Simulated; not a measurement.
Input file:

```yaml
crystal:
  periodic: [false, false, false]
  atoms:
    - {symbol: B, position_ang: [0.000000, 0.000000, 0.155918]}
    - {symbol: B, position_ang: [0.000000, 0.000000, -1.490082]}
    - {symbol: H, position_ang: [0.000000, 0.000000, 1.334165]}
basis:
  gaussian: {orbitals: STO-3G, point_charges: [{charge: -0.50, position_ang: [3.281, -0.324, -0.971]}]}
magnetization: {spin_polarized: false, initial_magnetization: 3}
hamiltonian: {pseudopotentials: {relativity: none}}
correlation: {active_space: {window: {electrons: 5, orbitals: 8}}}
accuracy: high
```

```sh
$ dft run in.yaml --threads 1 --pin off --events-out ev --progress --plain --max-ram 2393MiB
```

Log:

```
168 factors; integrals over basis functions are off by at most 1.4e-8 eV
mean field evaluation 1: about -1333.9560 eV, gradient 9.2e0 eV
mean field evaluation 2: about -1333.9619 eV, gradient 9.2e0 eV
mean field evaluation 4: about -1335.4577 eV, gradient 2.6e0 eV
mean field evaluation 8: about -1335.5438 eV, gradient 1.0e-1 eV
mean field evaluation 16: about -1335.3824 eV, gradient 1.4e0 eV
mean field evaluation 32: about -1335.5431 eV, gradient 4.5e-2 eV
mean field evaluation 64: about -1335.3521 eV, gradient 1.6e0 eV
mean field -1335.54518590 eV, -49.0803803168 hartree, gradient 2.2e-8 eV, S^2 3.750000; 4 other end points of the search recorded, 0 dependent functions left out
reference -1335.54518590 eV, -49.0803803168 hartree; 7, 4 occupied and 4, 7 virtual orbitals, 168 factors
state -1337.37166558 eV, -49.1475022071 hartree
Total energy: -1337.37166558 eV, -49.1475022071 hartree
```

Natural occupations: 1.9551 0.9970 0.9618 0.9617 0.0501 0.0500 0.0238 0.0005.

Ran on 1 thread of Arm Neoverse V1, shared host: 1.1 s wall, 0.14 GiB peak host memory.
